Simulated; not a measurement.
This script for an active-space calculation of AlClH3N, SMILES [NH2][AlH][Cl] with the program through its Python package holds a mistake.

`cas_alclh3n.py`:
```python
import dft as az

config = {
    "basis_set": "6-31G*",
}

geometry_ang = [
    ("N", [-0.9283, 0.0315, -0.6639]),
    ("Al", [0.4278, -0.134, 0.598]),
    ("Cl", [1.4199, -2.0788, 0.7942]),
    ("H", [-1.1971, 1.0885, -0.644]),
    ("H", [-0.555, -0.0927, -1.6359]),
    ("H", [-0.6283, 0.0315, -0.6639]),
]
system = az.Crystal.molecule()
for symbol, xyz in geometry_ang:
    system = system.atom(symbol, xyz)

base = (
    system.calculation()
    .basis(gaussian=config["basis_set"])
    .correlation(active_electrons=4, active_orbitals=5)
)
for method in [None, "sc_nevpt2"]:
    data = (base if method is None else base.correlation(method)).run(threads=1, backend="cpu").report
    space = data["configurations"]
    state = space["states"][0]
    print(method or "casscf", f"total {data['free_energy_ev'] / 27.211386246:.6f} Ha, active-space state {state['energy']['hartree']:.6f} Ha, mean field {data['reference_energy_ev'] / 27.211386246:.6f} Ha")
    print("  determinants", state["n_determinants"], " natural occupations", [round(n, 3) for n in space["natural_occupations"]])
print("effectively unpaired electrons, sum of min(n, 2 - n):", round(sum(min(n, 2 - n) for n in space["natural_occupations"]), 3))
```

`python cas_alclh3n.py` gives:
```text
casscf total -753.859609 Ha, active-space state -753.859609 Ha, mean field -753.805408 Ha
  determinants 100  natural occupations [1.975, 1.971, 0.026, 0.025, 0.003]
RunWarning: the results are in doubt because another end's mean lies 0.616 eV lower, and its corrected mean 0.157 eV higher
sc_nevpt2 total -754.152011 Ha, active-space state -753.836950 Ha, mean field -753.805408 Ha
  determinants 100  natural occupations [1.999, 1.884, 0.08, 0.021, 0.016]
effectively unpaired electrons, sum of min(n, 2 - n): 0.234
```
(Warnings from the package without file and line.)

No error stopped it. What is wrong with the input all the same?

The fault: two atoms almost overlap. Mended:

```diff
--- before
+++ after
@@ -12,3 +12,3 @@
     ("H", [-0.555, -0.0927, -1.6359]),
-    ("H", [-0.6283, 0.0315, -0.6639]),
+    ("H", [0.8748, 1.1214, 1.5053]),
 ]
```

With that change:

Output of `python cas_alclh3n.py`:
```text
casscf total -757.712707 Ha, active-space state -757.712707 Ha, mean field -757.661750 Ha
  determinants 100  natural occupations [1.976, 1.973, 0.026, 0.021, 0.004]
sc_nevpt2 total -758.008590 Ha, active-space state -757.712705 Ha, mean field -757.661750 Ha
  determinants 100  natural occupations [1.976, 1.973, 0.026, 0.021, 0.004]
effectively unpaired electrons, sum of min(n, 2 - n): 0.103
```

Total energies depend on the basis set; only differences at equal settings carry meaning. The geometry is a force-field or estimated start, not a minimum of this method, and the basis set is short of its limit. The active space starts as a window about the frontier orbitals and is then optimised, not chosen by chemistry. Finished in 7.5 s on 1 thread of Arm Neoverse V1, on a shared host, peak memory 0.17 GiB.

(Lines on the test bed's own set-up are left out of the output.)
